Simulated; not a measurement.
Input for the program: U-PBE/cc-pV(T+d)Z on CH3Cl (SMILES CCl), a point of a bond scan (R = 3.589 Å). Files ending in .json are basis or fitting sets from the Basis Set Exchange.

Input:
```yaml
crystal:
  periodic: [false, false, false]
  atoms:
    - {symbol: C, position_ang: [-1.13203086, -0.05804105, -0.02637259]}
    - {symbol: Cl, position_ang: [2.45110102, 0.12567191, 0.05710259]}
    - {symbol: H, position_ang: [-1.42221607, -0.70023707, -0.85239315]}
    - {symbol: H, position_ang: [-1.47516431, -0.47156717, 0.91712554]}
    - {symbol: H, position_ang: [-1.52253074, 0.94518825, -0.16770178]}
basis:
  gaussian:
    orbitals: cc-pV_T+d_Z.json
hamiltonian:
  xc: {name: PBE}
magnetization: {spin_polarized: true, initial_magnetization: 0}
```

It printed:

```
WARN dft: RAYON_NUM_THREADS=1 ignored (pool sized by the plan → 1); use --threads N
Functional definition: PBE
integrals: 0.02 GiB planned
661 factors; their error is unknown
mean field: 0.28 GiB planned
mean field evaluation 1: about -13576.8647 eV, gradient 5.2e1 eV
mean field evaluation 2: about -13546.0171 eV, gradient 8.3e1 eV
mean field evaluation 4: about -13578.9323 eV, gradient 3.8e1 eV
mean field evaluation 8: about -13598.4143 eV, gradient 6.4e0 eV
mean field evaluation 16: about -13598.7743 eV, gradient 9.0e-6 eV
mean field evaluation 32: about -13599.1380 eV, gradient 1.9e-5 eV
mean field evaluation 64: about -13599.1487 eV, gradient 9.4e-2 eV
mean field evaluation 96: about -13598.5360 eV, gradient 1.9e0 eV
mean field evaluation 128: about -13599.0605 eV, gradient 9.2e-1 eV
mean field -13599.13800030 eV, -499.7591036843 hartree, gradient 5.5e-6 eV, S^2 0.699989; 13 other end points of the search recorded, 0 dependent functions left out
reference -13599.13803129 eV, -499.7591048229 hartree; 13, 13 occupied and 98, 98 virtual orbitals, 661 factors
Total energy: -13599.13803129 eV, -499.7591048229 hartree
```

The calculation finished and met its thresholds. Its determinant has ⟨S²⟩ = 0.70, a mixture of spin states.

Cost: about 11 core-seconds (a rough figure).
